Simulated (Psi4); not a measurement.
# C3H3N (Z-propargylimine): DSD-PBEP86/def2-SVPD (density fitting for correlation), part 2 of 2

Psi4 1.11.

**3. The distorted shape at the same level**

Input file run.py:

```python
import psi4

psi4.set_memory(1600000000)
psi4.set_num_threads(1)
psi4.set_output_file('c3h3n.out', False)

geom = psi4.geometry("""
H     -0.588291    -2.716484    -0.551628
N     -0.059401    -2.209734     0.160032
C     -0.110861    -0.960154    -0.054138
C     -0.801921    -0.318574    -1.129438
C     -1.379641     0.230066    -2.029768
H      1.046470     0.497080     1.464630
H     -1.893971     0.708676    -2.830188
symmetry c1
""")

psi4.set_options({
    'basis': 'def2-SVPD',
    'puream': True,
    'e_convergence': 1e-09,
    'd_convergence': 1e-08,
    'scf_type': 'pk',
    'dft_radial_points': 99,
    'dft_spherical_points': 590,
    'num_frozen_docc': 4,
})

e_tot = psi4.energy('dsd-pbep86', molecule=geom)
print(f'total energy {e_tot:.8f} hartree = {e_tot * 27.211386:.5f} eV')
```

Started as:

```bash
$ python run.py
```

c3h3n.out:

```text
Psi4 1.11 release

   => Loading Basis Set <=

    Name: DEF2-SVPD
    Role: ORBITAL
    Keyword: BASIS

         ---------------------------------------------------------
                                   SCF
                              RKS Reference
                        1 Threads,   1525 MiB Core
         ---------------------------------------------------------

  ==> Geometry <==

    Molecular point group: c1
    Full point group: C1

    Geometry (in Angstrom), charge = 0, multiplicity = 1:

       Center              X                  Y                   Z               Mass
    ------------   -----------------  -----------------  -----------------  -----------------
         H           -0.026536553924    -1.866917830014     0.169734727758     1.007825032230
         N            0.502353446076    -1.360167830014     0.881394727758    14.003074004430
         C            0.450893446076    -0.110587830014     0.667224727758    12.000000000000
         C           -0.240166553924     0.530992169986    -0.408075272242    12.000000000000
         C           -0.817886553924     1.079632169986    -1.308405272242    12.000000000000
         H            1.608224446076     1.346646169986     2.185992727758     1.007825032230
         H           -1.332216553924     1.558242169986    -2.108825272242     1.007825032230

  Running in c1 symmetry.

  Rotational constants: A =      1.15046  B =      0.16250  C =      0.14239 [cm^-1]
  Rotational constants: A =  34490.01207  B =   4871.76490  C =   4268.79179 [MHz]
  Nuclear repulsion =   87.566409279419972

  Charge       = 0
  Multiplicity = 1
  Electrons    = 28
  Nalpha       = 14
  Nbeta        = 14

  ==> Algorithm <==

  SCF Algorithm Type is PK.
  DIIS enabled.
  MOM disabled.
  Fractional occupation disabled.
  Guess Type is SAD.
  Energy threshold   = 1.00e-09
  Density threshold  = 1.00e-08
  Integral threshold = 1.00e-12

  ==> Primary Basis <==

  Basis Set: DEF2-SVPD
    Blend: DEF2-SVPD
    Number of shells: 44
    Number of basis functions: 104
    Number of Cartesian functions: 112
    Spherical Harmonics?: true
    Max angular momentum: 2

  ==> DFT Potential <==

   => LibXC <=

    Version 7.1.2

   => Composite Functional: DSD-PBEP86 <=

    DSD-PBEP86 SCS Double Hybrid XC Functional (not dispersion corrected)

    Deriv               =              1
    GGA                 =           TRUE
    Meta                =          FALSE

    Exchange Hybrid     =           TRUE
    MP2 Hybrid          =           TRUE

   => Exchange Functionals <=

    0.2800     XC_GGA_X_PBE

   => Exact (HF) Exchange <=

    0.7200               HF

   => Correlation Functionals <=

    0.4400     XC_GGA_C_P86

   => MP2 Correlation <=

    MP2 SCS Hybrid      =           TRUE
    MP2 OS Alpha        =       0.510000
    MP2 SS Alpha        =       0.360000

   => LibXC Density Thresholds  <==

    XC_GGA_C_P86:  1.00E-15
    XC_GGA_X_PBE:  1.00E-15

   => Molecular Quadrature <=

    Radial Scheme          =       TREUTLER
    Pruning Scheme         =           NONE
    Nuclear Scheme         =       TREUTLER

    Blocking Scheme        =         OCTREE
    BS radius alpha        =              1
    Pruning alpha          =              1
    Radial Points          =             99
    Spherical Points       =            590
    Total Points           =         393597
    Total Blocks           =           2863
    Max Points             =            256
    Max Functions          =            103
    Weights Tolerance      =       1.00E-15

  ==> Integral Setup <==

  Using in-core PK algorithm.
   Calculation information:
      Number of atoms:                   7
      Number of AO shells:              44
      Number of primitives:             74
      Number of atomic orbitals:       112
      Number of basis functions:       104

      Integral cutoff                 1.00e-12
      Number of threads:                 1

  Performing in-core PK
  Using 29817060 doubles for integral storage.
  We computed 469839 shell quartets total.
  Whereas there are 490545 unique shell quartets.

  ==> DiskJK: Disk-Based J/K Matrices <==

    J tasked:                  Yes
    K tasked:                  Yes
    wK tasked:                  No
    Memory [MiB]:              892
    Schwarz Cutoff:          1E-12

  Cached 20.0% of DFT collocation blocks in 0.200 [GiB].

  Minimum eigenvalue in the overlap matrix is 3.5549732830E-05.
  Reciprocal condition number of the overlap matrix is 4.6509450925E-06.
    Using symmetric orthogonalization.

  ==> Pre-Iterations <==

  SCF Guess: Superposition of Atomic Densities via on-the-fly atomic UHF (no occupation information).

   -------------------------
    Irrep   Nso     Nmo
   -------------------------
     A        104     104
   -------------------------
    Total     104     104
   -------------------------

  ==> Iterations <==

                        Total Energy        Delta E     RMS |[F,P]|

   @RKS iter SAD:  -168.78626644086179   -1.68786e+02   0.00000e+00
   @RKS iter   1:  -169.63093997257795   -8.44674e-01   4.64304e-03 ADIIS/DIIS
   @RKS iter   2:  -169.64152446409904   -1.05845e-02   4.68045e-03 ADIIS/DIIS
   @RKS iter   3:  -169.79412237104469   -1.52598e-01   8.32775e-04 ADIIS/DIIS
   @RKS iter   4:  -169.79863323869873   -4.51087e-03   3.39634e-04 ADIIS/DIIS
   @RKS iter   5:  -169.79960691081982   -9.73672e-04   1.04400e-04 ADIIS/DIIS
   @RKS iter   6:  -169.79973075630775   -1.23845e-04   4.85538e-05 DIIS
   @RKS iter   7:  -169.79977143627184   -4.06800e-05   2.58120e-05 DIIS
   @RKS iter   8:  -169.79977982735886   -8.39109e-06   1.11671e-05 DIIS
   @RKS iter   9:  -169.79978242110232   -2.59374e-06   4.20793e-06 DIIS
   @RKS iter  10:  -169.79978280566175   -3.84559e-07   1.24551e-06 DIIS
   @RKS iter  11:  -169.79978285491961   -4.92579e-08   3.78645e-07 DIIS
   @RKS iter  12:  -169.79978286060978   -5.69017e-09   1.38142e-07 DIIS
   @RKS iter  13:  -169.79978286109105   -4.81265e-10   2.40104e-08 DIIS
   @RKS iter  14:  -169.79978286110372   -1.26761e-11   8.06423e-09 DIIS
  Energy and wave function converged.

  ==> Post-Iterations <==

   Electrons on quadrature grid:
      Ntotal   =   27.9999999516 ; deviation = -4.837e-08

    Orbital Energies [Eh]
    ---------------------

    Doubly Occupied:

       1A    -15.177238     2A    -11.015937     3A    -10.920139
       4A    -10.916731     5A     -1.145566     6A     -0.974435
       7A     -0.810705     8A     -0.696061     9A     -0.667777
      10A     -0.504107    11A     -0.492896    12A     -0.401606
      13A     -0.386480    14A     -0.315964

    Virtual:

      15A     -0.065769    16A      0.012169    17A      0.066696
      18A      0.092347    19A      0.117107    20A      0.147237
      21A      0.162058    22A      0.176546    23A      0.208665
      24A      0.221266    25A      0.228461    26A      0.233698
      27A      0.265132    28A      0.269689    29A      0.284489
      30A      0.293095    31A      0.310225    32A      0.324304
      33A      0.347818    34A      0.351860    35A      0.358949
      36A      0.376804    37A      0.396430    38A      0.406267
      39A      0.412921    40A      0.433042    41A      0.441253
      42A      0.455460    43A      0.484988    44A      0.505132
      45A      0.506305    46A      0.536530    47A      0.548319
      48A      0.573504    49A      0.592622    50A      0.638695
      51A      0.651100    52A      0.671553    53A      0.731771
      54A      0.733456    55A      0.758775    56A      0.797520
      57A      0.800002    58A      0.868485    59A      0.946448
      60A      1.016313    61A      1.054590    62A      1.077289
      63A      1.128010    64A      1.148588    65A      1.155627
      66A      1.173350    67A      1.219366    68A      1.235368
      69A      1.277191    70A      1.350699    71A      1.379803
      72A      1.419692    73A      1.597718    74A      1.606562
      75A      1.639837    76A      1.682625    77A      1.719230
      78A      1.774964    79A      1.786421    80A      1.803029
      81A      1.835562    82A      1.850417    83A      1.872090
      84A      1.902993    85A      1.981979    86A      1.990359
      87A      2.077180    88A      2.154603    89A      2.187049
      90A      2.233574    91A      2.248772    92A      2.298111
      93A      2.400720    94A      2.473117    95A      2.520867
      96A      2.765671    97A      2.888864    98A      2.980563
      99A      3.141575   100A      3.165279   101A      3.311965
     102A      3.518985   103A      3.694036   104A      4.144544

    Final Occupation by Irrep:
              A
    DOCC [    14 ]
    NA   [    14 ]
    NB   [    14 ]

  @RKS Final Energy:  -169.79978286110372

   => Energetics <=

    Nuclear Repulsion Energy =             87.5664092794199718
    One-Electron Energy =                -401.0053287333048502
    Two-Electron Energy =                 150.4472055909371875
    DFT Exchange-Correlation Energy =      -6.8080689981560480
    Empirical Dispersion Energy =           0.0000000000000000
    VV10 Nonlocal Energy =                  0.0000000000000000
    Total Energy =                       -169.7997828611037221

Computation Completed

Properties will be evaluated at   0.000000,   0.000000,   0.000000 [a0]

Properties computed using the SCF density matrix

 Multipole Moments:

 ------------------------------------------------------------------------------------
     Multipole            Electronic (a.u.)      Nuclear  (a.u.)        Total (a.u.)
 ------------------------------------------------------------------------------------

 L = 1.  Multiply by 2.5417464519 to convert [e a0] to [Debye]
 Dipole X            :         -0.9696385            0.2324127           -0.7372258
 Dipole Y            :         -0.8094012            0.9770163            0.1676151
 Dipole Z            :         -1.3184103            0.2289032           -1.0895070
 Magnitude           :                                                    1.3261306

 ------------------------------------------------------------------------------------

	total time  =         14 seconds =       0.23 minutes

   => Loading Basis Set <=

    Name: (DEF2-SVPD AUX)
    Role: RIFIT
    Keyword: DF_BASIS_MP2

	 --------------------------------------------------------
	                          DF-MP2
	      2nd-Order Density-Fitted Moller-Plesset Theory
	              RMP2 Wavefunction,   1 Threads

	 --------------------------------------------------------

   => Auxiliary Basis Set <=

  Basis Set: (DEF2-SVPD AUX)
    Blend: DEF2-SVPD-RI
    Number of shells: 107
    Number of basis functions: 325
    Number of Cartesian functions: 375
    Spherical Harmonics?: true
    Max angular momentum: 3

	 --------------------------------------------------------
	                 NBF =   104, NAUX =   325
	 --------------------------------------------------------
	   CLASS    FOCC     OCC    AOCC    AVIR     VIR    FVIR
	   PAIRS       4      14      10      90      90       0
	 --------------------------------------------------------

	-----------------------------------------------------------
	 ==================> DF-MP2 Energies <====================
	-----------------------------------------------------------
	 Reference Energy          =    -169.7997828611037221 [Eh]
	 Singles Energy            =      -0.0000000000000000 [Eh]
	 Same-Spin Energy          =      -0.1729341125369452 [Eh]
	 Opposite-Spin Energy      =      -0.5225512969462879 [Eh]
	 Correlation Energy        =      -0.6954854094832331 [Eh]
	 Total Energy              =    -170.4952682705869620 [Eh]
	-----------------------------------------------------------
	 ================> DF-SCS-MP2 Energies <==================
	-----------------------------------------------------------
	 SCS Same-Spin Scale       =       0.3600000000000000 [-]
	 SCS Opposite-Spin Scale   =       0.5100000000000000 [-]
	 SCS Same-Spin Energy      =      -0.0622562805133003 [Eh]
	 SCS Opposite-Spin Energy  =      -0.2665011614426068 [Eh]
	 SCS Correlation Energy    =      -0.6847062605145271 [Eh]
	 SCS Total Energy          =    -170.4844891216182532 [Eh]
	-----------------------------------------------------------

    DSD-PBEP86 Energy Summary
    -------------------------
    DFT Reference Energy                  =  -169.7997828611037221
    Scaled MP2 Correlation                =    -0.3287574419559071
    @Final double-hybrid DFT total energy =  -170.1285403030596228

	total time  =          0 seconds =       0.00 minutes
```

The script printed:

```text
total energy -170.12854030 hartree = -4629.43338 eV
```

Wall time 15 s (1 thread of Intel Xeon 6975P-C (Granite Rapids), shared host); peak memory 0.66 GiB.

**4. Summary of results**

The summary covers parts 1 to 2.

At DSD-PBEP86/def2-SVPD (density fitting for correlation), 4 core orbitals frozen:

| quantity | value |
| --- | --- |
| first shape: total energy | -170.30068 Eh |
| first shape: HOMO energy (SCF part's orbitals) | -9.99 eV |
| first shape: LUMO energy (SCF part's orbitals) | 0.72 eV |
| first shape: HOMO–LUMO gap (SCF part's orbitals) | 10.71 eV |
| distorted shape: total energy | -170.12854 Eh |
| distorted shape: HOMO energy (SCF part's orbitals) | -8.60 eV |
| distorted shape: LUMO energy (SCF part's orbitals) | -1.79 eV |
| distorted shape: HOMO–LUMO gap (SCF part's orbitals) | 6.81 eV |
| energy change with the C3–H6 bond stretched from 1.092 to 2.402 Å | 4.684 eV |

What this shows: With the C3–H6 bond stretched from 1.092 to 2.402 Å the energy rises by 4.68 eV (452 kJ/mol). The first shape isn't relaxed at this level, so the change isn't measured from a minimum. A restricted reference can't describe the breaking bond well at this length.
